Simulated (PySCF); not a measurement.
Mapped SMILES: `[CH3:1][CH2:2][NH:3][C:4]([CH3:5])=[O:6]`; H(Xn) means a hydrogen on atom n.

GIAO shifts from PySCF 2.14 on PBE0-D3(BJ)/def2-TZVP geometries (one conformer, non-relativistic, equivalent nuclei averaged), against TMS at the same level and in the same medium; PCM means IEF-PCM chloroform.

Measured (solution, not stated per compound (mostly CDCl3 or CCl4); Pretsch, Buehlmann, Badertscher, Structure Determination of Organic Compounds, 4th ed. (2009)): C2 34.4, C1 14.6, H(C2) 3.26, H(C1) 1.14 ppm.

**Question.** Which unscaled values do B97-2/pcSseg-2, gas; WP04/pcSseg-2, PCM; wB97X-D/pcSseg-2, PCM give, and how close are they?

**Answer.** 
```json
{"atoms": "C2", "measured": "34.4", "B97-2/pcSseg-2, gas": "38.8", "WP04/pcSseg-2, PCM": "42.2", "wB97X-D/pcSseg-2, PCM": "38.7"}
{"atoms": "C1", "measured": "14.6", "B97-2/pcSseg-2, gas": "17.6", "WP04/pcSseg-2, PCM": "18.8", "wB97X-D/pcSseg-2, PCM": "17.6"}
{"atoms": "H(C2)", "measured": "3.26", "B97-2/pcSseg-2, gas": "3.23", "WP04/pcSseg-2, PCM": "3.18", "wB97X-D/pcSseg-2, PCM": "3.20"}
{"atoms": "H(C1)", "measured": "1.14", "B97-2/pcSseg-2, gas": "1.03", "WP04/pcSseg-2, PCM": "1.05", "wB97X-D/pcSseg-2, PCM": "1.02"}
```

Mean absolute error for 13C: B97-2/pcSseg-2, gas 3.7, WP04/pcSseg-2, PCM 6.0, wB97X-D/pcSseg-2, PCM 3.7 ppm.

Mean absolute error for 1H: B97-2/pcSseg-2, gas 0.07, WP04/pcSseg-2, PCM 0.08, wB97X-D/pcSseg-2, PCM 0.09 ppm.

The C=O carbon of an acid or of an amide with N–H lies up to 10 ppm further downfield in solution, through hydrogen bonding that the calculation lacks.

Wall-clock times with 15 atoms in the input: B97-2/pcSseg-2 NMR shielding, 49 s; WP04/pcSseg-2 NMR shielding, 50 s; wB97X-D/pcSseg-2 NMR shielding, 66 s. They ran on one thread of Arm Neoverse V1. This isn't a like-for-like benchmark. The hosts were shared with other jobs.
